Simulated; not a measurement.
in.yaml

```yaml
crystal:
  periodic: [false, false, false]
  atoms:
    - {symbol: Ti, position_ang: [0.000000, 0.000058, 0.488624]}
    - {symbol: N, position_ang: [0.000000, 0.006608, -1.386218]}
    - {symbol: H, position_ang: [0.000000, 0.775484, -2.042665]}
    - {symbol: H, position_ang: [0.000000, -0.870061, -1.898661]}
basis:
  gaussian: {orbitals: def2-SVP}
magnetization: {spin_polarized: false, initial_magnetization: 1}
hamiltonian: {pseudopotentials: {relativity: scalar}}
correlation: {active_space: {ras: {orbitals: [5, 1, 39], electrons: 11, max_holes: 2, max_particles: 2}, fixed_orbitals: true}}
```

```sh
$ dft run in.yaml --threads 1 --pin off --events-out ev --progress --plain --max-ram 2393MiB
```

Task: Roughly how long does this take on 1 thread of Arm Neoverse V2, shared host, and how much host memory?

Result: 12 s wall and 0.17 GiB.

```
597 factors; integrals over basis functions are off by at most 1.4e-3 eV
mean field evaluation 1: about -24689.1378 eV, gradient 4.3e1 eV
mean field evaluation 2: about -24689.2024 eV, gradient 4.3e1 eV
mean field evaluation 4: about -24694.4340 eV, gradient 1.4e1 eV
mean field evaluation 8: about -24695.2514 eV, gradient 1.6e0 eV
mean field evaluation 16: about -24695.2828 eV, gradient 1.1e-1 eV
mean field evaluation 32: about -24695.7694 eV, gradient 2.5e-6 eV
mean field evaluation 64: about -24695.7712 eV, gradient 1.2e-6 eV
mean field evaluation 96: about -24695.7694 eV, gradient 4.7e-3 eV
mean field evaluation 128: about -24695.7712 eV, gradient 6.4e-3 eV
mean field evaluation 160: about -24695.6605 eV, gradient 2.5e0 eV
mean field evaluation 192: about -24691.3452 eV, gradient 3.7e1 eV
mean field evaluation 224: about -24694.1533 eV, gradient 3.5e0 eV
mean field evaluation 256: about -24695.0310 eV, gradient 7.9e-2 eV
mean field evaluation 288: about -24695.2802 eV, gradient 1.7e-2 eV
mean field evaluation 320: about -24695.5153 eV, gradient 2.1e0 eV
mean field -24695.77124947 eV, -907.5528540229 hartree, gradient 1.1e-6 eV, S^2 0.750000; 17 other end points of the search recorded, 0 dependent functions left out
reference -24695.77124947 eV, -907.5528540229 hartree; 16, 15 occupied and 39, 40 virtual orbitals, 597 factors
state -24702.29944750 eV, -907.7927608756 hartree
Total energy: -24702.29944750 eV, -907.7927608756 hartree
Relativity: scalar
```

Natural occupations: 1.9817 1.9693 1.9642 1.9604 1.9283 0.9933 0.0380 0.0259 0.0203 0.0183 0.0175 0.0157 0.0128 0.0076 0.0060 0.0058 0.0051 0.0046 0.0038 0.0035 0.0033 0.0026 0.0014 0.0013.
